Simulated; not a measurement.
Molecule: silylphosphine, SiPH5, net charge 0, singlet state. SMILES: [SiH3]P
Geometry: optimised at B3LYP-D3(BJ)/def2-TZVP.

Wanted: enthalpy of formation at 298 K, in kcal/mol. Set-up: non-relativistic; valence correlation only; UHF or UKS for open shells; six Cartesian d functions in 6-31G* and its kin unless marked 5d; dispersion terms only where a functional's name holds one; no spin-orbit coupling. Basis-set limits of correlation are two-point, X^-3; Hartree-Fock from the larger set. [CCSD(T)-MP2]/basis is that difference in the basis named. First-principles rows: single points at B3LYP-D3(BJ) geometries, with unscaled harmonic terms from B3LYP/6-31G* at its own minima, enthalpies of formation by atomisation with measured atoms.

| species | coefficient | E at B3LYP/6-31G*, Eh | E at PBE0/def2-TZVPD, Eh | H(298 K) - E, kcal/mol |
|---|---|---|---|---|
| [SiH3]P (SiPH5) | +1 | -633.84454 | -633.60424 | 30.06 |
| H atom | -5 | -0.50027 | -0.50104 | - |
| P atom | -1 | -341.25809 | -341.13519 | - |
| Si atom | -1 | -289.37173 | -289.24952 | - |

The atoms take no thermal term, since their enthalpies of formation at 0 K are used: the result is the sum of coefficient times E, plus the molecule's thermal term, plus number times (enthalpy of formation minus H(298) - H(0)) over the atoms. Measured values of the atoms (G2/97 table in ASE), kcal/mol:

```tsv
atom	number	enthalpy of formation of the gas at 0 K	H(298) - H(0) of the element's standard state
H	5	51.63	1.01
P	1	75.42	1.28
Si	1	106.60	0.76
```

Coupled cluster is a level with limits of its own, used here on species with T1 under 0.025 (0.045 for open shells) and stable references: RI-MP2/CBS(aug-cc-pV(T+d)Z,aug-cc-pV(Q+d)Z)+[CCSD(T)-MP2]/aug-cc-pV(T+d)Z. Value to compare with, RI-MP2/CBS(aug-cc-pV(T+d)Z,aug-cc-pV(Q+d)Z)+[CCSD(T)-MP2]/aug-cc-pV(T+d)Z: 4.8 kcal/mol. 1 Eh = 627.5095 kcal/mol.

### Question
Work the quantity out at each level, and compare with RI-MP2/CBS(aug-cc-pV(T+d)Z,aug-cc-pV(Q+d)Z)+[CCSD(T)-MP2]/aug-cc-pV(T+d)Z.

### Answer

- B3LYP/6-31G*: the sum of coefficient times E is -0.71337 Eh, or -447.65 kcal/mol; the thermal terms add 30.06; the atoms' measured terms add 433.08. Result: 15.5 kcal/mol. Its difference against RI-MP2/CBS(aug-cc-pV(T+d)Z,aug-cc-pV(Q+d)Z)+[CCSD(T)-MP2]/aug-cc-pV(T+d)Z is 10.7 kcal/mol.
- PBE0/def2-TZVPD: the sum of coefficient times E is -0.71433 Eh, or -448.25 kcal/mol; the thermal terms add 30.06; the atoms' measured terms add 433.08. Result: 14.9 kcal/mol. Its difference against RI-MP2/CBS(aug-cc-pV(T+d)Z,aug-cc-pV(Q+d)Z)+[CCSD(T)-MP2]/aug-cc-pV(T+d)Z is 10.1 kcal/mol.
